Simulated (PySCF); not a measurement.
# Static response to an electric field

Species: C5H7P.
Geometry (GFN2-xTB, normal-mode sample at 300 K, Å), atoms numbered from 1 in this order:
```xyz
13
C5H7P angstrom
C     -1.1200   -0.6844   -0.2579
C     -0.1860   -1.4977    0.3087
P      1.2222   -0.8504    1.1598
C      1.3324    0.5923    0.1542
C      0.3331    1.2911   -0.3327
C     -1.0509    0.7993   -0.0720
H     -1.9667   -1.0396   -0.7854
H     -0.2931   -2.5418   -0.0011
H      2.1884   -1.6097    0.5981
H      2.3915    0.8115   -0.0050
H      0.4331    2.0584   -1.1214
H     -1.3522    1.0678    0.9502
H     -1.7668    1.3533   -0.7309
```

Level: CAM-B3LYP/def2-SVPD (PySCF), static field, nuclei fixed, core orbitals frozen in the response. The polarisability tensor in these axes (au):

```
x    87.62  -8.02  13.01
y    -8.02  83.29 -10.71
z    13.01 -10.71  67.67
```

Task: Give the principal values, the mean and the anisotropy Δα = √{½[(α1 − α2)² + (α2 − α3)² + (α1 − α3)²]}.

Result: Principal values 59.40, 77.16 and 102.02 au; mean 79.52 au = 11.78 Å³ = 13.11 × 10⁻⁴⁰ C²·m²/J; Δα = 37.08 au (47 % of the mean).

Task: What is the dipole moment, and where does it point?

Result: (-0.14, 0.09, -1.24) D, 1.25 D in size, pointing from the negative to the positive side. Measured along this direction, the outermost atoms are P3 at the negative end and H11 at the positive end.

Task: Estimate the molar refractivity from the static electronic polarisability.

Result: Lorentz–Lorenz: R = (4π/3)N_A α = 2.5225 cm³/(mol·Å³) × 11.78 Å³ = 29.7 cm³/mol, in the limit of long wavelengths.

Task: Refractivity n − 1 of an ideal gas of it at 500 K and 1 atm, from the electronic α?

Result: N = p/kT = 1.4678 × 10¹⁹ cm⁻³, so n − 1 = 2π × N × 11.78 × 10⁻²⁴ cm³ = 1087 × 10⁻⁶ at long wavelengths.

Task: Find the Langevin capture rate constant for NH4+ (18.034 u) meeting this molecule (98.029 u), k = 2.342 × 10⁻⁹ cm³/s × √(α in Å³ / reduced mass in u).

Result: The reduced mass is 15.23 u, so k = 2.06 × 10⁻⁹ cm³/s. The formula leaves out the permanent dipole, which adds to the capture rate.

Task: Form Σ f/ω² (atomic units) for the 5 lowest TDDFT singlets, given as eV and f, and set it beside the mean polarisability, which is this sum over all singlets: 5.49, 0.0564; 5.61, 0.1274; 6.00, 0.0156; 6.18, 0.0007; 6.38, 0.0077.

Result: They add up to 4.85 au, 6.1 % of the 79.52 au; the largest single term is 3.00 au, from the state at 5.61 eV. Terms in order: 1.38, 3.00, 0.32, 0.01, 0.14 au. Higher excitations give the rest. The strengths listed sum to 0.208.

Task: Along which axes do the principal values lie, and how far do the nuclei extend along each?

Result: Largest value along (0.71, -0.55, 0.44), where the nuclei span 5.02 Å; middle along (0.63, 0.78, -0.02), 4.29 Å; least along (-0.33, 0.29, 0.90), 2.27 Å. The response follows the extents in order.

The geometry is no minimum: it is one classical normal-mode sample at 300 K about the GFN2-xTB minimum, 0.41 eV above it at that level.

Cost: the TDDFT CAM-B3LYP/def2-SVPD run behind this (13 atoms in its input) took 62 s (wall time) on one thread (processor not recorded).
